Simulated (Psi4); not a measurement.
# HSE06/def2-SVPD run of CH4FSi− (SMILES C[SiH-]F)

What is the vertical ionisation energy of CH4FSi− at HSE06/def2-SVPD? 

The results are computed with Psi4 1.11.

## Step 1: The structure to begin with

CH4FSi−: 7 atoms, total charge -1, spin state singlet. As SMILES, `C[SiH-]F`. The shape is that of a GFN2-xTB optimisation.

Bond lengths: C1–Si2 1.920 Å, Si2–F3 1.726 Å, C1–H4 1.095 Å, C1–H5 1.096 Å, C1–H6 1.098 Å, Si2–H7 1.522 Å. Angles: C1–Si2–F3 98.7°, C1–Si2–H7 99.7°, F3–Si2–H7 94.5°, Si2–C1–H4 111.2°, Si2–C1–H5 109.2°, Si2–C1–H6 115.2°, H4–C1–H5 106.6°, H4–C1–H6 106.9°, H5–C1–H6 107.3°.

## Step 2: Energy and forces at HSE06/def2-SVPD

ch4fsi.in

```
memory 1.6 GB

molecule mol {
  -1 1
  C     -0.619000     0.374770    -0.292140
  Si     0.995600    -0.664820    -0.301260
  F      0.619160    -1.743790     0.991740
  H     -1.448800    -0.178770    -0.743640
  H     -0.473380     1.273380    -0.902000
  H     -0.956350     0.705050     0.699130
  H      1.882770     0.234180     0.548170
  symmetry c1
  no_reorient
  no_com
}

set puream true
set e_convergence 1e-09
set d_convergence 1e-08
set scf_type pk
set dft_radial_points 99
set dft_spherical_points 590

e_tot, wfn = gradient('hse06/def2-SVPD', return_wfn=True)
oeprop(wfn, 'MAYER_INDICES', 'WIBERG_LOWDIN_INDICES', 'LOWDIN_CHARGES', title='HSE06')
```

On the command line:

```console
psi4 -n 1 ch4fsi.in ch4fsi.out
```

ch4fsi.out:

```text
[...]
  Running in c1 symmetry.
[...]
  Nuclear repulsion =  103.448327172703586
[...]
  Multiplicity = 1
[...]
  Nalpha       = 17
  Nbeta        = 17
[...]
    Number of basis functions: 99
[...]
   @RKS iter   1:  -429.14250479285886   -3.36101e-01   7.90981e-03 DIIS/ADIIS
[...]
   @RKS iter  11:  -429.47088585656400   -1.08002e-12   5.22894e-09 DIIS
[...]
    Orbital Energies [Eh]
    ---------------------
    Doubly Occupied:
       1A    -66.015770     2A    -24.511457     3A    -10.017385
       4A     -5.090807     5A     -3.430894     6A     -3.427562
       7A     -3.424382     8A     -0.919406     9A     -0.505765
      10A     -0.296208    11A     -0.225449    12A     -0.218887
      13A     -0.196762    14A     -0.192974    15A     -0.171149
      16A     -0.091531    17A      0.031477
[...]
  @RKS Final Energy:  -429.47088585656400
   => Energetics <=
    Nuclear Repulsion Energy =            103.4483271727035856
    One-Electron Energy =                -807.3160308499712983
    Two-Electron Energy =                 303.8590386443186162
    DFT Exchange-Correlation Energy =     -29.4622208236148708
    Empirical Dispersion Energy =           0.0000000000000000
    VV10 Nonlocal Energy =                  0.0000000000000000
    Total Energy =                       -429.4708858565639957
[...]
 Multipole Moments:
 ------------------------------------------------------------------------------------
     Multipole            Electronic (a.u.)      Nuclear  (a.u.)        Total (a.u.)
 ------------------------------------------------------------------------------------
 L = 1.  Multiply by 2.5417464519 to convert [e a0] to [Debye]
 Dipole X            :        -29.7411152           27.9699876           -1.7711276
 Dipole Y            :         40.8657014          -39.1534813            1.7122201
 Dipole Z            :         -4.5705459            4.8317273            0.2611815
 Magnitude           :                                                    2.4772579
[...]
  -Total Gradient:
     Atom            X                  Y                   Z
    ------   -----------------  -----------------  -----------------
       1        0.003102036806    -0.004022125436    -0.004232383023
       2       -0.007365683883     0.011252551081     0.014534259115
       3        0.003736472614     0.006143240710    -0.006482001993
       4        0.003131910389     0.003566115862     0.003029003697
       5       -0.001229970670    -0.005276098580     0.004113534067
       6        0.000909608161    -0.001592978543    -0.006018231635
       7       -0.002340235641    -0.010034842581    -0.004942057610
[...]
```

It took 37 s on 1 thread of Intel Xeon 6975P-C (Granite Rapids), shared host; peak memory 0.84 GiB.

## Step 3: Doublet neutral CH4FSi

job.dat

```
memory 1600 mb

molecule molecule1 {
  0 2
  C     -1.16974047     0.70821266    -0.55206459
  Si     1.88141133    -1.25632772    -0.56929889
  F      1.17004283    -3.29528552     1.87411699
  H     -2.73783521    -0.33782634    -1.40527594
  H     -0.89455855     2.40633945    -1.70453296
  H     -1.80723958     1.33235140     1.32116423
  H      3.55791966     0.44253606     1.03589117
  units bohr
  symmetry c1
}

set globals {
  basis                def2-SVPD
  reference            uks
  puream               true
  e_convergence        1e-09
  d_convergence        1e-08
  scf_type             pk
  dft_radial_points    99
  dft_spherical_points 590
  maxiter              200
}

e, wfn = gradient("hse06", return_wfn=True)
oeprop(wfn, "DIPOLE", "MULLIKEN_CHARGES", "WIBERG_LOWDIN_INDICES", title="HSE06")
print_variables()
```

On the command line:

```console
psi4 -n 1 job.dat job.out
```

job.out, shortened:

```text
[...]
  Running in c1 symmetry.
[...]
  Nuclear repulsion =  103.448327198447288
[...]
  Multiplicity = 2
[...]
  Nalpha       = 17
  Nbeta        = 16
[...]
    Number of basis functions: 99
[...]
   @UKS iter   1:  -429.15486870614410   -3.48465e-01   7.32080e-03 DIIS/ADIIS
[...]
   @UKS iter  13:  -429.41421793179410   -5.34328e-12   4.09693e-09 DIIS
[...]
   @S^2 Observed:                7.520654212E-01
[...]
  @UKS Final Energy:  -429.41421793179410
   => Energetics <=
    Nuclear Repulsion Energy =            103.4483271984472879
    One-Electron Energy =                -799.5823364742018384
    Two-Electron Energy =                 295.9766766817620010
    DFT Exchange-Correlation Energy =     -29.2568853378015383
    Empirical Dispersion Energy =           0.0000000000000000
    VV10 Nonlocal Energy =                  0.0000000000000000
    Total Energy =                       -429.4142179317940986
[...]
  -Total Gradient:
     Atom            X                  Y                   Z
    ------   -----------------  -----------------  -----------------
       1       -0.001812103966     0.007029081121     0.020795931361
       2        0.027407740731    -0.008518065525    -0.063476606359
       3       -0.009078281681    -0.005399417236     0.028705713391
       4        0.003784375163     0.001356508764     0.002019015972
       5       -0.000502906111    -0.003594642558     0.003093212508
       6       -0.008481507408     0.004889623722    -0.005209348192
       7       -0.011366941616     0.004267267179     0.014067922854
[...]
 Multipole Moments:
 ------------------------------------------------------------------------------------
     Multipole            Electronic (a.u.)      Nuclear  (a.u.)        Total (a.u.)
 ------------------------------------------------------------------------------------
[...]
  Mulliken Charges: (a.u.)
   Center  Symbol    Alpha    Beta     Spin     Total
       1     C     3.12670  3.05903  0.06768 -0.18573
       2    SI     7.02430  6.21750  0.80680  0.75821
       3     F     4.84557  4.80957  0.03600 -0.65513
       4     H     0.49109  0.49468 -0.00359  0.01423
       5     H     0.48575  0.49382 -0.00807  0.02043
       6     H     0.49654  0.48424  0.01230  0.01922
       7     H     0.53005  0.44117  0.08888  0.02878
   Total alpha = 17.00000, Total beta = 16.00000, Total charge = -0.00000
  Wiberg Bond Indices using Orthogonal Lowdin Orbitals:
[...]
```

Wall time 47 s (1 thread of Intel Xeon 6975P-C (Granite Rapids), shared host); peak memory 0.84 GiB.

## Step 4: Results

Level: HSE06/def2-SVPD.

```
                                                              quantity          value
                                         singlet CH4FSi−: total energy  -429.47089 Eh
                                          singlet CH4FSi−: HOMO energy        0.86 eV
                                          singlet CH4FSi−: LUMO energy        4.49 eV
singlet CH4FSi−: HOMO–LUMO gap (to an unbound level, set by the basis)        3.63 eV
                             singlet CH4FSi−: largest force on an atom     1.018 eV/Å
                                  doublet neutral CH4FSi: total energy  -429.41422 Eh
                                 doublet neutral CH4FSi: dipole moment         2.42 D
            doublet neutral CH4FSi: HOMO energy (highest over α and β)       -6.92 eV
             doublet neutral CH4FSi: LUMO energy (lowest over α and β)       -3.87 eV
                                          doublet neutral CH4FSi: ⟨S²⟩          0.752
                      doublet neutral CH4FSi: largest force on an atom     3.582 eV/Å
                   vertical ionisation energy (to the doublet neutral)       1.542 eV
```

In words: Removing an electron at fixed nuclei costs 1.54 eV (36 kcal/mol). The largest force (singlet CH4FSi−) is 1.02 eV/Å: the shape isn't a stationary point for this species at this level. The HOMO (singlet CH4FSi−) lies at positive energy, 0.86 eV; only total energies tell whether the electron is bound. Mulliken charges (doublet neutral CH4FSi) run from -0.66 on F3 to +0.76 on Si2; in a basis this large or diffuse they mean little.
